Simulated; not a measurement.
Input file for the program: R-CCSD(T)/aug-cc-pVQZ on H2O (SMILES O).

Input:
```yaml
crystal:
  periodic: [false, false, false]
  atoms:
    - {symbol: O, position_ang: [0.10057976, 0.11061062, 2.99652586]}
    - {symbol: H, position_ang: [0.84536057, -0.50681310, 2.97044477]}
    - {symbol: H, position_ang: [-0.64738117, -0.36728097, 3.38221491]}
basis:
  gaussian:
    orbitals: aug-cc-pVQZ
magnetization: {spin_polarized: false}
correlation: {method: ccsd_t, electrons: outside_noble_gas}
scf: {lower_state_search: off}
```

Program output:

```
WARN dft: RAYON_NUM_THREADS=1 ignored (pool sized by the plan → 1); use --threads N
Functional definition: HF
these checks for a lower state are left out or cut short: stability, starts, cluster_reference, orbital_swaps, neighbouring_geometries, increment
integrals: 0.53 GiB planned
1027 factors; integrals over basis functions are off by at most 7.0e-4 eV
mean field: 0.31 GiB planned
mean field evaluation 1: about -2067.9493 eV, gradient 3.4e1 eV
mean field evaluation 2: about -2067.9492 eV, gradient 3.4e1 eV
mean field evaluation 4: about -2069.8265 eV, gradient 1.4e0 eV
mean field evaluation 8: about -2069.8342 eV, gradient 4.7e-5 eV
mean field -2069.83417863 eV, -76.0650030807 hartree, gradient 1.0e-6 eV, S^2 0.000000; 0 other end points of the search recorded, 0 dependent functions left out
1 core orbitals not correlated
reference -2069.83417863 eV, -76.0650030807 hartree; 4, 4 occupied and 167, 167 virtual orbitals, 1027 factors
second order -7.79758653 eV of doubles, -0.00000000 eV of singles
coupled cluster: 1.30 GiB planned
cycle   1  -7.68487978 eV  change    1.1e-1 eV  update   4.7e-2
cycle   2  -7.82759465 eV  change   -1.4e-1 eV  update   1.3e-2
cycle   3  -7.86210890 eV  change   -3.5e-2 eV  update   6.0e-3
cycle   4  -7.85809380 eV  change    4.0e-3 eV  update   1.2e-3
cycle   5  -7.85795682 eV  change    1.4e-4 eV  update   4.8e-4
cycle   6  -7.85805577 eV  change   -9.9e-5 eV  update   1.2e-4
cycle   7  -7.85799889 eV  change    5.7e-5 eV  update   4.0e-5
cycle   8  -7.85798700 eV  change    1.2e-5 eV  update   1.1e-5
cycle   9  -7.85798633 eV  change    6.7e-7 eV  update   3.6e-6
perturbative correction -0.25751971 eV, -0.0094636747 hartree
Total energy: -2077.94968467 eV, -76.3632424268 hartree
Checks for a lower state left out: stability, starts, cluster_reference, orbital_swaps, neighbouring_geometries, increment
```

The calculation finished and met its thresholds.

Cost: around 10 core-seconds (rough).
